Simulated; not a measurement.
# BSiHCl (quartet): trial inputs and their diagnosis

2 inputs are run for BSiHCl (quartet) as typed; the log has to tell whether the result can be used and what must change.

Program: an electronic-structure code, Gaussian basis. Level of theory: the settings change from run to run. These are calculated values, not measurements.

17 further runs of the same task are left out: 5 that didn't finish, 12 set aside as unsound or not needed. Runs told in other sessions of the task aren't counted.

### 1 The system

The geometry is a PBE0/def2-TZVP stationary point (not a proven minimum) of the parent state, kept for this charge and spin.

4 atoms, charge 0, spin multiplicity 4.

Atoms are counted from 1 here; the program's logs count them from 0.

Bond lengths: B1–Si2 2.006 Å, Si2–Cl3 2.045 Å, Si2–H4 1.489 Å. Angles: B1–Si2–Cl3 126.7°, B1–Si2–H4 124.7°, Cl3–Si2–H4 108.6°.

### 2 Attempt 1

in.yaml reads:

```yaml
crystal:
  periodic: [false, false, false]
  atoms:
    - {symbol: B, position_ang: [0.000000, -0.774798, 2.297978]}
    - {symbol: Si, position_ang: [0.000000, 0.426352, 0.690864]}
    - {symbol: Cl, position_ang: [0.000000, -0.155923, -1.269218]}
    - {symbol: H, position_ang: [0.000000, 1.914765, 0.744971]}
basis:
  gaussian: {orbitals: cc-pVDZ}
magnetization: {spin_polarized: true, initial_magnetization: 4}
correlation: {method: ccsd_t, electrons: valence}
output: {forces: true}
```

The run is started by

```
dft run in.yaml --threads 1 --pin off --events-out ev --progress --plain --max-ram 2393MiB
```

What it wrote:

```text
Error: a molecule whose nuclei and cores have a total charge of 37 cannot have a net charge of 0 together with 4 unpaired electrons
```

Run time: 0.03 s. Hardware: 1 thread of Intel Xeon Platinum 8259CL at 2.50GHz, shared host.

**Diagnosis.** The run was refused. The number of unpaired electrons doesn't fit the electron count. Fix: make charge and initial_magnetization agree.

### 3 Attempt 2

in.yaml reads:

```yaml
crystal:
  periodic: [false, false, false]
  atoms:
    - {symbol: B, position_ang: [0.000000, -0.774798, 2.297978]}
    - {symbol: Si, position_ang: [0.000000, 0.426352, 0.690864]}
    - {symbol: Cl, position_ang: [0.000000, -0.155923, -1.269218]}
    - {symbol: H, position_ang: [0.000000, 1.914765, 0.744971]}
basis:
  gaussian: {orbitals: cc-pVDZ}
magnetization: {spin_polarized: false, initial_magnetization: 3}
correlation: {active_space: {window: {electrons: 5, orbitals: 5}, places: [1, 2]}}
accuracy: high
```

Same command.

What it wrote:

```text
Error: invalid value for `correlation.active_space`: name one of window, places and ras
```

Run time: 0.03 s. Hardware: 1 thread of Intel Xeon Platinum 8259CL at 2.50GHz, shared host.

What is wrong: The run was refused. The active space is defined twice. Fix: keep one definition.

### 4 How the runs ended

| attempt | level | ended | cause | time |
| --- | --- | --- | --- | --- |
| 1 | CCSD(T) on UHF/cc-pVDZ | refused | the number of unpaired electrons doesn't fit the electron count | 0.03 s |
| 2 | CASSCF(5,5)/cc-pVDZ | refused | the active space is defined twice | 0.03 s |

2 refused.
